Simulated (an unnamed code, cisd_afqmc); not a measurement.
Barrier from H2O (oxidane, SMILES O) + HO (SMILES [OH], doublet) to the saddle point below; geometries are wB97X-D3(BJ)/def2-SVP stationary points, and the saddle point found need not be the lowest.
```
O
H 1 0.9703
O 1 1.5303 2 98.82
H 3 0.9693 1 97.85 2 -131.96
H 1 1.5332 2 96.50 3 168.74
```
Charge 0, spin multiplicity 2.

Property: barrier height (electronic, no zero-point energy), in kJ/mol. Radicals and triplets start from unrestricted determinants; spin-orbit coupling is neglected. Cores are frozen in correlated methods. No relativity. AFQMC is phaseless with a CISD trial state; ± is one standard error, without the phaseless bias. Outlying blocks are dropped, and bars are widened where a walk drifts. Over all cases where full CI ran beside it in this data, AFQMC minus full CI had a median of +0.1 mEh and passed +0.4 mEh in a tenth of the cases. CBS(X,Y): correlation extrapolated as X^-3, Hartree-Fock from the larger set (Q,5: extrapolated as (X+1)exp(-9√X)). A bracket is a step between two methods taken in the basis named. Double hybrids freeze cores in their MP2 part. The UHF reference of H3O2 (saddle point or complex, doublet) is spin-contaminated (<S^2> up to 0.22 over the pure value in the sets run).

```
level                                                                      program  barrier height (kJ/mol)
-------------------------------------------------------------  -------------------  -----------------------
HF/cc-pVDZ                                                                 unnamed                    412.7
HF/cc-pVQZ                                                                 unnamed                    427.2
HF/CBS(cc-pVQZ,cc-pV5Z)                                                    unnamed                    429.2
B2GP-PLYP/def2-TZVPD                                                       unnamed                    332.6
AFQMC/CISD/cc-pVDZ                                                      cisd_afqmc              316.9 ± 0.7
AFQMC/CISD/cc-pVTZ                                                      cisd_afqmc              322.5 ± 1.5
CCSD(T)/CBS(cc-pVQZ,cc-pV5Z) + [AFQMC/CISD - CCSD(T)]/cc-pVDZ  unnamed + cisd_afqmc              324.0 ± 0.7
CCSD(T)/CBS(cc-pVQZ,cc-pV5Z) + [AFQMC/CISD - CCSD(T)]/cc-pVTZ  unnamed + cisd_afqmc              324.1 ± 1.5
```

The unnamed code is an electronic-structure program.
